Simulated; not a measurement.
Gas-phase electronic energies from the program, PBE0-D4/def2-TZVP geometries. CBS: MP2 limit from def2 TZ/QZ plus the TZ coupled-cluster correction, frozen cores. This one scheme is used for every species. DFT in def2-TZVPP. B3LYP here is the variant with VWN-RPA as its local correlation; programs differ in this. Each species was taken in one conformer, which may not be the lowest.

`C=C(N)C#N` + H₂ → `C=CC#N` + NH₃  (hydrogenolysis of a C–N bond)

```
   level  ΔE (eV)
B3LYP-D4    -0.65
   B3LYP    -0.73
```

Problem. What does CCSD(T)/CBS give? (Best estimate.)

Solution. Computed: -0.74 eV. The listed levels differ from it by 0.09, 0.01 eV.

Largest T1 diagnostic among the species: 0.014.

At CCSD(T), def2-SVP lies +0.11 eV from the extrapolated value and def2-TZVPP +0.01 eV. From r2SCAN to r2SCAN0 (25 % exact exchange), in def2-TZVPP and without D4, ΔE moves by −0.06 eV.

CCSD(T)/CBS has its own doubt, a few kJ/mol and more with outer-core shells, so smaller differences from it don't rank the levels.

Wall times of runs on species here: PBE0-D4/def2-TZVP vibrational analysis (4 runs), 0.15 s to 1.8 min each. They ran on 2 to 4 threads of various AMD EPYC and Arm Neoverse processors (where recorded). Some shared hosts; development build.
